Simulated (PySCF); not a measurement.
One ligand Y is varied and pulled off as a radical: Zn(NH2)1–Y. All species are isolated molecules in the gas phase. One relaxed conformer stands for each flexible species; it need not be the lowest. Multiplicities are imposed; where one is given, others were not computed. Quantity: electronic energy of homolysis of the metal–ligand bond (relaxed doublet parts, no counterpoise, zero-point or spin–orbit term). Level 1: PBE-D3(BJ)/def2-TZVP // TPSS-D3(BJ)/def2-SVP (PySCF). Level 2: B3LYP-D3(BJ)/def2-TZVP // TPSS-D3(BJ)/def2-SVP (PySCF). B3LYP has the VWN-RPA correlation part, as in Gaussian.

```csv
case,level 1 (kcal/mol),level 2 (kcal/mol)
N(CH3)2: [Zn(NH2)(N(CH3)2)],67.7,withheld
OCH3: [Zn(NH2)(OCH3)],83.0,80.7
SH: [Zn(NH2)(SH)],86.6,82.7
Br: [Zn(NH2)(Br)],96.3,93.3
OH: [Zn(NH2)(OH)],102.1,96.8
Cl: [Zn(NH2)(Cl)],106.0,102.5
```

Q: Fit level 2 = a + b·x to the 5 complete rows by least squares, with x = level 1 in kcal/mol. Give a, b and the rms residual, and predict the withheld value.

A: Means of the 5 rows: x̄ = 94.8, ȳ = 91.2 kcal/mol. Σ(x − x̄)² = 387.46 and Σ(x − x̄)(y − ȳ) = 364.19, so b = 0.940 and a = ȳ − b·x̄ = 2.09 kcal/mol. The rms residual is 0.85 kcal/mol. At x = 67.7 the line gives 65.7 kcal/mol, outside the range of the fitted rows. The run for N(CH3)2: [Zn(NH2)(N(CH3)2)] gave 65.1 kcal/mol, so the line is off by 0.6 kcal/mol, within twice the rms residual.

Codes: PySCF.
